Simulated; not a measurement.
A structure relaxed at PBE-D4/def2-SVP, charge 0, singlet:

Cartesian coordinates in Å:
```
C 0.2336 0.9102 0.2794
C 0.9013 -0.3492 0.1638
C 0.4311 -1.5599 -0.2513
C -0.5074 -0.2507 -0.1984
C -1.0586 1.2496 0.0064
```

Task: Give its formula and point group.

Result: C5. Point group C2v (tolerance 0.1 Å).

Task: Summarise the bond lengths by kind (pairs closer than 1.2 times the sum of covalent radii, bridged metal pairs left out).

Result: 7 × C–C 1.36 to 1.61 Å.

The restricted singlet is unstable towards broken spin symmetry in Hartree–Fock (as tested in another run); at PBE-D4/def2-SVP this wasn't settled. Another isomer (singlet) lies 2.21 eV lower at PBE0-D4/def2-TZVP; other spin states weren't run for this one.

Time and hardware: the PBE-D4/def2-SVP relaxation behind this (5 atoms in its input) took 2.6 s of wall time on 4 threads of Arm Neoverse V2. The host was shared, so the time is rough. The program was a development build.
